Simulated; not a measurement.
Born–Oppenheimer molecular dynamics of BH4 (5 atoms, charge 0, multiplicity 2). It starts at the highest image of a converged band. Of that band: A vibrational analysis at the climbing image gives 2 clearly imaginary modes (806i, 763i cm⁻¹): a point of higher order, so a lower path passes nearby.

All numbers below come from UKS PBE0-D4/def2-SVP.

```
ensemble                      : NVE (velocity Verlet)
time step                     : 0.5 fs
steps asked                   : 200
starting velocities drawn for : 100 K
seed                          : 11116
```

First frame:

```xyz
5
Properties=species:S:1:pos:R:3
B 0.000 0.000 -0.066
H 0.000 0.000 1.519
H 1.075 0.000 -0.613
H -1.075 0.000 -0.613
H 0.000 0.000 2.422
```

(1) How far do the bonds stretch over the last three quarters of this one trajectory? (Pairs bonded in most of those frames.)

Answers

(1) 
```json
{"bond": "B1–H2", "mean (Å)": "1.219", "spread (Å)": "0.065", "shortest": "1.10", "longest": "1.34"}
{"bond": "B1–H3", "mean (Å)": "1.208", "spread (Å)": "0.032", "shortest": "1.14", "longest": "1.28"}
{"bond": "B1–H4", "mean (Å)": "1.209", "spread (Å)": "0.039", "shortest": "1.14", "longest": "1.28"}
```

Mean temperature of the second half: 892 K. The conserved energy stayed within 0.28 meV per atom of its start (net change -0.081 meV per atom), so the integration is sound. The system heated up, since it started high on the potential surface and ran downhill. A run of 0.1 ps of so small a system gives no equilibrium averages.

The run took 110 s on 1 thread of Arm Neoverse V1 (shared host), peak memory 0.082 GiB.
